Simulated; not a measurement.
Input file:

```yaml
crystal:
  periodic: [false, false, false]
  atoms:
    - {symbol: Ge, position_ang: [0.000000, 0.000000, 0.000000]}
    - {symbol: H, position_ang: [0.788817, 0.791381, 0.790354]}
    - {symbol: H, position_ang: [-0.791994, -0.788547, 0.790010]}
    - {symbol: H, position_ang: [-0.788372, 0.788986, -0.793188]}
    - {symbol: H, position_ang: [0.791549, -0.791820, -0.787176]}
basis:
  gaussian: {orbitals: cc-pVDZ}
magnetization: {spin_polarized: true, initial_magnetization: 0}
correlation: {method: ccsd, electrons: all}
accuracy: high
```

```sh
$ dft run in.yaml --threads 1 --pin off --events-out ev --progress --plain --max-ram 2393MiB
```

The program prints:

```
1057 factors; integrals over basis functions are off by at most 4.8e-9 eV
mean field evaluation 1: about -56533.7404 eV, gradient 6.8e0 eV
mean field evaluation 2: about -56533.7504 eV, gradient 6.8e0 eV
mean field evaluation 4: about -56534.2335 eV, gradient 2.6e-1 eV
mean field evaluation 8: about -56534.2345 eV, gradient 1.2e-7 eV
mean field evaluation 16: about -56534.2345 eV, gradient 1.4e-8 eV
mean field -56534.23449856 eV, -2077.5947975418 hartree, gradient 1.4e-8 eV, S^2 0.000000; 0 other end points of the search recorded, 0 dependent functions left out
reference -56534.23449856 eV, -2077.5947975418 hartree; 18, 18 occupied and 29, 29 virtual orbitals, 1057 factors
second order -4.02425412 eV of doubles, -0.00000000 eV of singles
cycle   1  -4.52702037 eV  change   -5.0e-1 eV  update   5.5e-2
cycle   2  -4.73334705 eV  change   -2.1e-1 eV  update   1.6e-2
cycle   3  -4.75009894 eV  change   -1.7e-2 eV  update   5.4e-3
cycle   4  -4.74910737 eV  change    9.9e-4 eV  update   1.6e-3
cycle   5  -4.74870681 eV  change    4.0e-4 eV  update   3.0e-4
cycle   6  -4.74859719 eV  change    1.1e-4 eV  update   6.3e-5
cycle   7  -4.74858681 eV  change    1.0e-5 eV  update   1.4e-5
cycle   8  -4.74858973 eV  change   -2.9e-6 eV  update   2.7e-6
cycle   9  -4.74858984 eV  change   -1.1e-7 eV  update   6.5e-7
cycle  10  -4.74858960 eV  change    2.4e-7 eV  update   1.3e-7
cycle  11  -4.74858960 eV  change  -5.5e-10 eV  update   3.8e-8
cycle  12  -4.74858960 eV  change   -2.6e-9 eV  update   1.4e-8
cycle  13  -4.74858952 eV  change    8.3e-8 eV  update   5.3e-8
cycle  14  -4.74858949 eV  change    2.6e-8 eV  update   1.4e-8
cycle  15  -4.74858949 eV  change   -2.1e-9 eV  update   3.0e-9
Total energy: -56538.98308806 eV, -2077.7693049870 hartree
```

Ran on 1 thread of Arm Neoverse V1, shared host: 4.7 s wall, 0.23 GiB peak host memory.
